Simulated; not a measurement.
A calculation on chalcopyrite AgAlS2 returned lattice constant a 5.730 Å, lattice parameter c 10.347 Å, cohesive energy 4.00 eV/atom.

Q: Which level of theory produced these numbers?
A) PBEsol
B) r²SCAN
C) PBE
D) PBE-D3(BJ)

A: B, r²SCAN

The others give: PBEsol 5.627 Å, 10.448 Å, 4.17 eV/atom; PBE 5.743 Å, 10.507 Å, 3.79 eV/atom; PBE-D3(BJ) 5.680 Å, 10.326 Å, 4.11 eV/atom.

Unless a cell is named, each level is at its own relaxed cell (PBE 21.66, PBE-D3(BJ) 20.82, PBEsol 20.68, r²SCAN 21.23 Å³/atom).

The program's density-functional and Hartree–Fock values are scalar-relativistic unless marked +SOC, with PAW data made under PBE.
